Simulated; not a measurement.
Species: P, charge 0, quartet.

Property: first ionisation energy (P+ (triplet) against P (quartet)), in eV. Open shells are spin-unrestricted; no spin-orbit coupling. CBS(X,Y): correlation extrapolated as X^-3, Hartree-Fock from the larger set. A bracket is a step between two methods taken in the basis named. The functionals are non-relativistic, so their misses hold any scalar relativity. '+ core + X2C': CCSD(T) terms for core correlation (cc-pwCVTZ, 1s frozen past Ne) and scalar relativity (cc-pVTZ-DK). Full CI freezes restricted core orbitals, also for open shells; the composite that ends in it estimates full CI at the basis-set limit.

Measured: 10.49 eV (NIST values in pymatgen's periodic table), between the lowest fine-structure levels.

Problem. What does PBE/def2-TZVPD give here, and how do the other levels compare?

Solution. PBE gives 10.48 eV, 0.01 eV below it. Errors of the others: r2SCAN/def2-TZVPD 0.14; B3LYP/def2-TZVPD -0.11; PBE0/def2-TZVPD 0.04; wB97M-V/def2-TZVPD -0.23; CCSD(T)/CBS(aug-cc-pV(T+d)Z,aug-cc-pV(Q+d)Z) + core + X2C 0.03; CCSD(T)/CBS(aug-cc-pV(T+d)Z,aug-cc-pV(Q+d)Z) + [CCSDT(Q) - CCSD(T)]/aug-cc-pV(Q+d)Z + [FCI - CCSDT(Q)]/aug-cc-pV(T+d)Z + core + X2C 0.03 eV. None comes nearer to the measured value than PBE, but this order means little among the smallest errors: the measured value holds the spin-orbit lowering of P+ (its lowest level lies below the mean of the triplet's levels), which all the calculations leave out and which is as large as these errors. Leaving it out raises every calculated value, though B3LYP, wB97M-V and PBE still end below the measured one, so PBE's match rests partly on cancellation.
